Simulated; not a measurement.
# C3H10O: geometry at several levels, part 2 of 3

Wanted for C3H10O: geometry at several levels.

Gaussian bases. Earlier steps stand in the parts before.

## (3) Relaxation, HF/STO-3G

File input.yaml:

```yaml
crystal:
  periodic: [false, false, false]
  atoms:
    - { symbol: C, position_ang: [-1.23379411, 0.76027025, -0.43704769] }
    - { symbol: C, position_ang: [-0.24710368, 0.177281, -1.45172051] }
    - { symbol: C, position_ang: [1.20515901, 0.2745633, -0.97747056] }
    - { symbol: O, position_ang: [0.47105787, -1.04317481, 2.19928619] }
    - { symbol: H, position_ang: [-1.10028565, 0.26253235, 0.54593802] }
    - { symbol: H, position_ang: [-2.29028911, 0.63203336, -0.74887596] }
    - { symbol: H, position_ang: [-1.05891128, 1.84559441, -0.27853344] }
    - { symbol: H, position_ang: [-0.50252605, -0.88929111, -1.63959785] }
    - { symbol: H, position_ang: [-0.36947199, 0.68992025, -2.43138275] }
    - { symbol: H, position_ang: [1.90862264, -0.18965571, -1.69817151] }
    - { symbol: H, position_ang: [1.32212994, -0.23406108, 0.00256536] }
    - { symbol: H, position_ang: [1.51424745, 1.33364131, -0.84605225] }
    - { symbol: H, position_ang: [-0.36121393, -1.46954382, 1.92355842] }
    - { symbol: H, position_ang: [0.17185888, -0.1559897, 2.47103451] }
basis:
  gaussian: { orbitals: STO-3G }
hamiltonian:
  xc: hf
relax:
  f_tol: 0.004
  max_steps: 150
```

Command:

```console
$ dft run input.yaml --threads 4 --pin off --max-ram 10240MiB --backend cpu --events-out ev --progress --plain --runs-dir out
```

Output:

```text
Warning: RAYON_NUM_THREADS=4 ignored (pool sized by the plan → 4); use --threads N
The last accepted step is kept in <dir> (removed where the run ends without a failure and the disk answers)
Engine: dft, x86_64-unknown-linux-gnu
Functional definition: HF
  exchange = exact_x
  correlation = 0
441 factors; integrals over basis functions are off by at most 1.4e-5 eV
mean field evaluation 1: about -5218.6212 eV, gradient 2.1e1 eV
mean field evaluation 2: about -5218.7887 eV, gradient 2.1e1 eV
mean field evaluation 4: about -5220.4242 eV, gradient 8.5e-1 eV
mean field evaluation 8: about -5220.4259 eV, gradient 3.7e-6 eV
mean field -5220.42592285 eV, -191.8471141329 hartree, gradient 3.6e-5 eV, S^2 0.000000; 0 other end points of the search recorded, 0 dependent functions left out
the calculation of the forces begins
reference -5220.42592285 eV, -191.8471141329 hartree; 18, 18 occupied and 12, 12 virtual orbitals, 441 factors
relax step   1: F+E_penalty+E_count = -5220.42592285 eV  Δ(F+E_penalty+E_count) = +0.000e0 eV  max|allowed force component| = 1.710e0 eV/Å  Δτ_max = 0.0000 Å  (25 SCF iters, accepted)
these checks for a lower state are left out or cut short: starts, cluster_reference, orbital_swaps, neighbouring_geometries, increment
441 factors; integrals over basis functions are off by at most 1.3e-5 eV
mean field evaluation 16: about -5220.4908 eV, gradient 1.6e-5 eV
mean field -5220.49082553 eV, -191.8494992623 hartree, gradient 1.6e-5 eV, S^2 0.000000; 0 other end points of the search recorded, 0 dependent functions left out
the calculation of the forces begins
reference -5220.49082553 eV, -191.8494992623 hartree; 18, 18 occupied and 12, 12 virtual orbitals, 441 factors
relax step   2: F+E_penalty+E_count = -5220.49082553 eV  Δ(F+E_penalty+E_count) = -6.490e-2 eV  max|allowed force component| = 2.769e0 eV/Å  Δτ_max = 0.1957 Å  (27 SCF iters, accepted)
these checks for a lower state are left out or cut short: starts, cluster_reference, orbital_swaps, neighbouring_geometries, increment
441 factors; integrals over basis functions are off by at most 1.3e-5 eV
mean field -5220.56089165 eV, -191.8520741450 hartree, gradient 1.6e-5 eV, S^2 0.000000; 0 other end points of the search recorded, 0 dependent functions left out
the calculation of the forces begins
reference -5220.56089165 eV, -191.8520741450 hartree; 18, 18 occupied and 12, 12 virtual orbitals, 441 factors
relax step   3: F+E_penalty+E_count = -5220.56089165 eV  Δ(F+E_penalty+E_count) = -7.007e-2 eV  max|allowed force component| = 1.358e0 eV/Å  Δτ_max = 0.1922 Å  (28 SCF iters, accepted)
these checks for a lower state are left out or cut short: starts, cluster_reference, orbital_swaps, neighbouring_geometries, increment
441 factors; integrals over basis functions are off by at most 1.3e-5 eV
mean field evaluation 32: about -5220.5807 eV, gradient 1.5e-5 eV
mean field -5220.58069748 eV, -191.8528019956 hartree, gradient 1.5e-5 eV, S^2 0.000000; 0 other end points of the search recorded, 0 dependent functions left out
the calculation of the forces begins
reference -5220.58069748 eV, -191.8528019956 hartree; 18, 18 occupied and 12, 12 virtual orbitals, 441 factors
relax step   4: F+E_penalty+E_count = -5220.58069748 eV  Δ(F+E_penalty+E_count) = -1.981e-2 eV  max|allowed force component| = 1.424e-1 eV/Å  Δτ_max = 0.1548 Å  (28 SCF iters, accepted)
these checks for a lower state are left out or cut short: starts, cluster_reference, orbital_swaps, neighbouring_geometries, increment
441 factors; integrals over basis functions are off by at most 1.4e-5 eV
mean field -5220.57709305 eV, -191.8526695353 hartree, gradient 2.4e-5 eV, S^2 0.000000; 0 other end points of the search recorded, 0 dependent functions left out
the calculation of the forces begins
reference -5220.57709305 eV, -191.8526695353 hartree; 18, 18 occupied and 12, 12 virtual orbitals, 441 factors
relax step   5: F+E_penalty+E_count = -5220.57709305 eV  Δ(F+E_penalty+E_count) = +3.604e-3 eV  max|allowed force component| = 3.770e-1 eV/Å  Δτ_max = 0.0789 Å  (22 SCF iters, rejected (line search))
these checks for a lower state are left out or cut short: starts, cluster_reference, orbital_swaps, neighbouring_geometries, increment
441 factors; integrals over basis functions are off by at most 1.3e-5 eV
mean field -5220.58460749 eV, -191.8529456858 hartree, gradient 1.6e-5 eV, S^2 0.000000; 0 other end points of the search recorded, 0 dependent functions left out
the calculation of the forces begins
reference -5220.58460749 eV, -191.8529456858 hartree; 18, 18 occupied and 12, 12 virtual orbitals, 441 factors
relax step   6: F+E_penalty+E_count = -5220.58460749 eV  Δ(F+E_penalty+E_count) = -3.910e-3 eV  max|allowed force component| = 4.009e-2 eV/Å  Δτ_max = 0.0390 Å  (21 SCF iters, accepted)
these checks for a lower state are left out or cut short: starts, cluster_reference, orbital_swaps, neighbouring_geometries, increment
441 factors; integrals over basis functions are off by at most 1.3e-5 eV
mean field -5220.58605283 eV, -191.8529988013 hartree, gradient 1.7e-5 eV, S^2 0.000000; 0 other end points of the search recorded, 0 dependent functions left out
the calculation of the forces begins
reference -5220.58605283 eV, -191.8529988013 hartree; 18, 18 occupied and 12, 12 virtual orbitals, 441 factors
relax step   7: F+E_penalty+E_count = -5220.58605283 eV  Δ(F+E_penalty+E_count) = -1.445e-3 eV  max|allowed force component| = 1.053e-1 eV/Å  Δτ_max = 0.0603 Å  (22 SCF iters, accepted)
these checks for a lower state are left out or cut short: starts, cluster_reference, orbital_swaps, neighbouring_geometries, increment
441 factors; integrals over basis functions are off by at most 1.3e-5 eV
mean field -5220.58268988 eV, -191.8528752152 hartree, gradient 1.5e-5 eV, S^2 0.000000; 0 other end points of the search recorded, 0 dependent functions left out
the calculation of the forces begins
reference -5220.58268988 eV, -191.8528752152 hartree; 18, 18 occupied and 12, 12 virtual orbitals, 441 factors
relax step   8: F+E_penalty+E_count = -5220.58268988 eV  Δ(F+E_penalty+E_count) = +3.363e-3 eV  max|allowed force component| = 6.562e-1 eV/Å  Δτ_max = 0.1058 Å  (28 SCF iters, rejected (line search))
these checks for a lower state are left out or cut short: starts, cluster_reference, orbital_swaps, neighbouring_geometries, increment
441 factors; integrals over basis functions are off by at most 1.3e-5 eV
mean field evaluation 64: about -5220.4179 eV, gradient 2.7e-2 eV
mean field -5220.58871257 eV, -191.8530965447 hartree, gradient 1.7e-5 eV, S^2 0.000000; 0 other end points of the search recorded, 0 dependent functions left out
the calculation of the forces begins
reference -5220.58871257 eV, -191.8530965447 hartree; 18, 18 occupied and 12, 12 virtual orbitals, 441 factors
relax step   9: F+E_penalty+E_count = -5220.58871257 eV  Δ(F+E_penalty+E_count) = -2.660e-3 eV  max|allowed force component| = 2.181e-2 eV/Å  Δτ_max = 0.0529 Å  (22 SCF iters, accepted)
these checks for a lower state are left out or cut short: starts, cluster_reference, orbital_swaps, neighbouring_geometries, increment
441 factors; integrals over basis functions are off by at most 1.3e-5 eV
mean field -5220.58953265 eV, -191.8531266824 hartree, gradient 2.4e-5 eV, S^2 0.000000; 0 other end points of the search recorded, 0 dependent functions left out
the calculation of the forces begins
reference -5220.58953265 eV, -191.8531266824 hartree; 18, 18 occupied and 12, 12 virtual orbitals, 441 factors
relax step  10: F+E_penalty+E_count = -5220.58953265 eV  Δ(F+E_penalty+E_count) = -8.201e-4 eV  max|allowed force component| = 2.172e-1 eV/Å  Δτ_max = 0.0732 Å  (22 SCF iters, accepted)
these checks for a lower state are left out or cut short: starts, cluster_reference, orbital_swaps, neighbouring_geometries, increment
441 factors; integrals over basis functions are off by at most 1.3e-5 eV
mean field -5220.59088938 eV, -191.8531765411 hartree, gradient 1.7e-5 eV, S^2 0.000000; 0 other end points of the search recorded, 0 dependent functions left out
the calculation of the forces begins
reference -5220.59088938 eV, -191.8531765411 hartree; 18, 18 occupied and 12, 12 virtual orbitals, 441 factors
relax step  11: F+E_penalty+E_count = -5220.59088938 eV  Δ(F+E_penalty+E_count) = -1.357e-3 eV  max|allowed force component| = 1.598e-1 eV/Å  Δτ_max = 0.0541 Å  (22 SCF iters, accepted)
these checks for a lower state are left out or cut short: starts, cluster_reference, orbital_swaps, neighbouring_geometries, increment
441 factors; integrals over basis functions are off by at most 1.3e-5 eV
mean field -5220.59322361 eV, -191.8532623225 hartree, gradient 1.7e-5 eV, S^2 0.000000; 0 other end points of the search recorded, 0 dependent functions left out
the calculation of the forces begins
reference -5220.59322361 eV, -191.8532623225 hartree; 18, 18 occupied and 12, 12 virtual orbitals, 441 factors
relax step  12: F+E_penalty+E_count = -5220.59322361 eV  Δ(F+E_penalty+E_count) = -2.334e-3 eV  max|allowed force component| = 8.704e-2 eV/Å  Δτ_max = 0.1644 Å  (21 SCF iters, accepted)
these checks for a lower state are left out or cut short: starts, cluster_reference, orbital_swaps, neighbouring_geometries, increment
441 factors; integrals over basis functions are off by at most 1.3e-5 eV
mean field evaluation 96: about -5220.5942 eV, gradient 1.5e-5 eV
mean field -5220.59421367 eV, -191.8532987067 hartree, gradient 1.5e-5 eV, S^2 0.000000; 0 other end points of the search recorded, 0 dependent functions left out
the calculation of the forces begins
reference -5220.59421367 eV, -191.8532987067 hartree; 18, 18 occupied and 12, 12 virtual orbitals, 441 factors
relax step  13: F+E_penalty+E_count = -5220.59421367 eV  Δ(F+E_penalty+E_count) = -9.901e-4 eV  max|allowed force component| = 5.925e-2 eV/Å  Δτ_max = 0.0244 Å  (23 SCF iters, accepted)
these checks for a lower state are left out or cut short: starts, cluster_reference, orbital_swaps, neighbouring_geometries, increment
441 factors; integrals over basis functions are off by at most 1.3e-5 eV
mean field -5220.59466203 eV, -191.8533151835 hartree, gradient 1.5e-5 eV, S^2 0.000000; 0 other end points of the search recorded, 0 dependent functions left out
the calculation of the forces begins
reference -5220.59466203 eV, -191.8533151835 hartree; 18, 18 occupied and 12, 12 virtual orbitals, 441 factors
relax step  14: F+E_penalty+E_count = -5220.59466203 eV  Δ(F+E_penalty+E_count) = -4.484e-4 eV  max|allowed force component| = 5.219e-2 eV/Å  Δτ_max = 0.0308 Å  (22 SCF iters, accepted)
these checks for a lower state are left out or cut short: starts, cluster_reference, orbital_swaps, neighbouring_geometries, increment
441 factors; integrals over basis functions are off by at most 1.3e-5 eV
mean field -5220.59474503 eV, -191.8533182337 hartree, gradient 1.5e-5 eV, S^2 0.000000; 0 other end points of the search recorded, 0 dependent functions left out
the calculation of the forces begins
reference -5220.59474503 eV, -191.8533182337 hartree; 18, 18 occupied and 12, 12 virtual orbitals, 441 factors
relax step  15: F+E_penalty+E_count = -5220.59474503 eV  Δ(F+E_penalty+E_count) = -8.300e-5 eV  max|allowed force component| = 1.610e-2 eV/Å  Δτ_max = 0.0143 Å  (23 SCF iters, accepted)
these checks for a lower state are left out or cut short: starts, cluster_reference, orbital_swaps, neighbouring_geometries, increment
441 factors; integrals over basis functions are off by at most 1.3e-5 eV
mean field -5220.59479633 eV, -191.8533201190 hartree, gradient 1.5e-5 eV, S^2 0.000000; 0 other end points of the search recorded, 0 dependent functions left out
the calculation of the forces begins
reference -5220.59479633 eV, -191.8533201190 hartree; 18, 18 occupied and 12, 12 virtual orbitals, 441 factors
relax step  16: F+E_penalty+E_count = -5220.59479633 eV  Δ(F+E_penalty+E_count) = -5.130e-5 eV  max|allowed force component| = 6.479e-3 eV/Å  Δτ_max = 0.0241 Å  (21 SCF iters, accepted)
these checks for a lower state are left out or cut short: starts, cluster_reference, orbital_swaps, neighbouring_geometries, increment
441 factors; integrals over basis functions are off by at most 1.3e-5 eV
mean field -5220.59482293 eV, -191.8533210965 hartree, gradient 1.5e-5 eV, S^2 0.000000; 0 other end points of the search recorded, 0 dependent functions left out
the calculation of the forces begins
reference -5220.59482293 eV, -191.8533210965 hartree; 18, 18 occupied and 12, 12 virtual orbitals, 441 factors
relax step  17: F+E_penalty+E_count = -5220.59482293 eV  Δ(F+E_penalty+E_count) = -2.660e-5 eV  max|allowed force component| = 1.453e-2 eV/Å  Δτ_max = 0.0301 Å  (22 SCF iters, accepted)
these checks for a lower state are left out or cut short: starts, cluster_reference, orbital_swaps, neighbouring_geometries, increment
441 factors; integrals over basis functions are off by at most 1.3e-5 eV
mean field evaluation 128: about -5220.5947 eV, gradient 2.0e-1 eV
mean field -5220.59482947 eV, -191.8533213369 hartree, gradient 1.5e-5 eV, S^2 0.000000; 0 other end points of the search recorded, 0 dependent functions left out
the calculation of the forces begins
reference -5220.59482947 eV, -191.8533213369 hartree; 18, 18 occupied and 12, 12 virtual orbitals, 441 factors
relax step  18: F+E_penalty+E_count = -5220.59482947 eV  Δ(F+E_penalty+E_count) = -6.541e-6 eV  max|allowed force component| = 2.736e-3 eV/Å  Δτ_max = 0.0063 Å  (23 SCF iters, accepted)
these checks for a lower state are left out or cut short: starts, cluster_reference, orbital_swaps, neighbouring_geometries, increment
441 factors; integrals over basis functions are off by at most 1.3e-5 eV
mean field -5220.59483155 eV, -191.8533214131 hartree, gradient 1.5e-5 eV, S^2 0.000000; 0 other end points of the search recorded, 0 dependent functions left out
the calculation of the forces begins
reference -5220.59483155 eV, -191.8533214131 hartree; 18, 18 occupied and 12, 12 virtual orbitals, 441 factors
relax step  19: F+E_penalty+E_count = -5220.59483155 eV  Δ(F+E_penalty+E_count) = -2.073e-6 eV  max|allowed force component| = 1.109e-3 eV/Å  Δτ_max = 0.0056 Å  (23 SCF iters, accepted)
these checks for a lower state are left out or cut short: starts, cluster_reference, orbital_swaps, neighbouring_geometries, increment
441 factors; integrals over basis functions are off by at most 1.3e-5 eV
mean field -5220.59483362 eV, -191.8533214891 hartree, gradient 1.5e-5 eV, S^2 0.000000; 0 other end points of the search recorded, 0 dependent functions left out
the calculation of the forces begins
reference -5220.59483362 eV, -191.8533214891 hartree; 18, 18 occupied and 12, 12 virtual orbitals, 441 factors
relax step  20: F+E_penalty+E_count = -5220.59483362 eV  Δ(F+E_penalty+E_count) = -2.069e-6 eV  max|allowed force component| = 1.550e-3 eV/Å  Δτ_max = 0.0085 Å  (23 SCF iters, accepted)
these checks for a lower state are left out or cut short: starts, cluster_reference, orbital_swaps, neighbouring_geometries, increment
441 factors; integrals over basis functions are off by at most 1.3e-5 eV
mean field -5220.59483595 eV, -191.8533215750 hartree, gradient 1.5e-5 eV, S^2 0.000000; 0 other end points of the search recorded, 0 dependent functions left out
the calculation of the forces begins
reference -5220.59483595 eV, -191.8533215750 hartree; 18, 18 occupied and 12, 12 virtual orbitals, 441 factors
relax step  21: F+E_penalty+E_count = -5220.59483595 eV  Δ(F+E_penalty+E_count) = -2.338e-6 eV  max|allowed force component| = 3.732e-3 eV/Å  Δτ_max = 0.0119 Å  (23 SCF iters, accepted)
441 factors; integrals over basis functions are off by at most 1.3e-5 eV
mean field evaluation 160: about -5220.5948 eV, gradient 1.5e-5 eV
mean field -5220.59483595 eV, -191.8533215750 hartree, gradient 1.5e-5 eV, S^2 0.000000; 1 other end points of the search recorded, 0 dependent functions left out
the calculation of the forces begins
reference -5220.59483595 eV, -191.8533215750 hartree; 18, 18 occupied and 12, 12 virtual orbitals, 441 factors
Total energy: -5220.59483595 eV, -191.8533215750 hartree
Atom 0 at    -1.387678     0.946612    -0.716206 Å, force    -0.001527     0.000867     0.000142 eV/Å
Atom 1 at    -0.299575     0.204923    -1.517252 Å, force    -0.000277    -0.000823    -0.000394 eV/Å
Atom 2 at     1.076404     0.249417    -0.824054 Å, force     0.001982     0.000237     0.000281 eV/Å
Atom 3 at     0.851940    -1.134971     2.184277 Å, force    -0.003257    -0.000093     0.002616 eV/Å
Atom 4 at    -1.504253     0.507406     0.270082 Å, force    -0.000033    -0.000376    -0.000233 eV/Å
Atom 5 at    -2.344544     0.893774    -1.227407 Å, force     0.000222     0.000358     0.000128 eV/Å
Atom 6 at    -1.126568     1.993374    -0.591288 Å, force     0.000260    -0.000467     0.000281 eV/Å
Atom 7 at    -0.600551    -0.832354    -1.653639 Å, force     0.000288     0.000454     0.000566 eV/Å
Atom 8 at    -0.221424     0.648169    -2.508571 Å, force    -0.000141    -0.000134    -0.000270 eV/Å
Atom 9 at     1.816574    -0.277733    -1.418374 Å, force     0.000222     0.000257    -0.000112 eV/Å
Atom 10 at     1.030666    -0.214589     0.158158 Å, force    -0.000371    -0.000016    -0.000414 eV/Å
Atom 11 at     1.408905     1.276153    -0.703638 Å, force    -0.000492    -0.000488     0.000005 eV/Å
Atom 12 at     0.108059    -1.778860     2.286123 Å, force     0.002870     0.003732     0.000427 eV/Å
Atom 13 at     0.621525    -0.487201     2.895321 Å, force     0.000253    -0.003507    -0.003023 eV/Å
Dipole moment:    -0.263880    -0.023103     0.267341 e Å
```

Wall time 7.9 s (4 threads of Intel Xeon at 2.70GHz, shared host); peak memory 0.1 GiB.

The steps of the relaxation:

| step | energy from step 1 (eV) | largest force component (eV/Å) |
| --- | --- | --- |
| 1 | 0.0000 | 1.7098 |
| 2 | -0.0649 | 2.7689 |
| 3 | -0.1350 | 1.3576 |
| 4 | -0.1548 | 0.1424 |
| 5 | -0.1512 | 0.3770 |
| 6 | -0.1587 | 0.0401 |
| 7 | -0.1601 | 0.1053 |
| 8 | -0.1568 | 0.6562 |
| 9 | -0.1628 | 0.0218 |
| 10 | -0.1636 | 0.2172 |
| 11 | -0.1650 | 0.1598 |
| 12 | -0.1673 | 0.0870 |
| 13 | -0.1683 | 0.0592 |
| 14 | -0.1687 | 0.0522 |
| 15 | -0.1688 | 0.0161 |
| 16 | -0.1689 | 0.0065 |
| 17 | -0.1689 | 0.0145 |
| 18 | -0.1689 | 0.0027 |
| 19 | -0.1689 | 0.0011 |
| 20 | -0.1689 | 0.0015 |
| 21 | -0.1689 | 0.0037 |

Step 1 is the start. Steps 5, 8 were tried and not accepted.

Before: Bond lengths: C1–C2 1.531 Å, C2–C3 1.531 Å, C1–H5 1.110 Å, C1–H6 1.109 Å, C1–H7 1.111 Å, C2–H8 1.113 Å, C2–H9 1.112 Å, C3–H10 1.109 Å, C3–H11 1.110 Å, C3–H12 1.111 Å, O4–H13 0.975 Å, O4–H14 0.975 Å. Angles (14 of 19 angles, heavy atoms first): C1–C2–C3 112.5°, C1–C2–H8 109.2°, C1–C2–H9 109.7°, C3–C2–H8 109.3°, C3–C2–H9 110.4°, C2–C1–H5 109.8°, C2–C1–H6 112.6°, C2–C1–H7 111.4°, C2–C3–H10 112.0°, C2–C3–H11 110.1°, C2–C3–H12 111.2°, H8–C2–H9 105.5°, H5–C1–H6 108.2°, H5–C1–H7 107.0°.

After: Bond lengths: C1–C2 1.541 Å, C2–C3 1.541 Å, C1–H5 1.086 Å, C1–H6 1.086 Å, C1–H7 1.086 Å, C2–H8 1.089 Å, C2–H9 1.089 Å, C3–H10 1.086 Å, C3–H11 1.087 Å, C3–H12 1.086 Å, O4–H13 0.989 Å, O4–H14 0.989 Å. Angles (14 of 19 angles, heavy atoms first): C1–C2–C3 112.5°, C1–C2–H8 109.2°, C1–C2–H9 109.1°, C3–C2–H8 109.3°, C3–C2–H9 109.5°, C2–C1–H5 110.7°, C2–C1–H6 110.7°, C2–C1–H7 110.7°, C2–C3–H10 110.4°, C2–C3–H11 110.9°, C2–C3–H12 110.5°, H8–C2–H9 107.1°, H5–C1–H6 108.3°, H5–C1–H7 108.1°.

[end of part 2 of 3]
